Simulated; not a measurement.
Reaction: H2O (SMILES O) → HO (SMILES [OH], doublet) + H (doublet) (the H-O bond breaks)
Each species at its own B3LYP-D3(BJ)/def2-TZVP minimum.

Total energies in hartree. Open shells are spin-unrestricted; no spin-orbit coupling. Correlated methods leave the cores frozen. No relativity. For partners of very few electrons the exact lower level stands in for a higher one.

```tsv
species	HF/cc-pVTZ	CCSD(T)/cc-pVTZ	HF/cc-pVQZ	CCSD(T)/cc-pVQZ	CCSD(T)/cc-pV5Z	CCSDT(Q)/cc-pV5Z
1: H2O (SMILES O)	-76.05675	-76.33211	-76.06441	-76.35971	-76.36897	-76.36937
2: HO (SMILES [OH], doublet)	-75.41896	-75.63769	-75.42557	-75.66159	-75.66958	-75.67007
3: H (doublet)	-0.49981	-0.49981	-0.49995	-0.49995	-0.49999	-0.49999
```

**Question.** Work out the bond dissociation energy (enthalpy at 298 K, B3LYP-D3(BJ) rigid-rotor harmonic-oscillator terms) in kJ/mol: take Hartree-Fock from cc-pVQZ, extrapolate the CCSD(T) correlation energy as X^-3 (X = 3, 4), and add CCSDT(Q) - CCSD(T) in cc-pV5Z. The further terms named in the bracket sum to -0.01090 hartree. 1 hartree = 2625.5 kJ/mol.

**Answer.** 
Species 1: correlation (64·(-0.29530) - 27·(-0.27536))/37 = -0.30985; step -0.00040; E1 = -76.06441 + (-0.30985) + (-0.00040) = -76.37466
Species 2: correlation (64·(-0.23602) - 27·(-0.21873))/37 = -0.24864; step -0.00049; E2 = -75.42557 + (-0.24864) + (-0.00049) = -75.67470
Species 3: correlation (64·(0.00000) - 27·(0.00000))/37 = 0.00000; step +0.00000; E3 = -0.49995 + (0.00000) + (+0.00000) = -0.49995
-1·E1 +1·E2 +1·E3 -0.01090 = 0.18911 hartree = 496.5 kJ/mol.
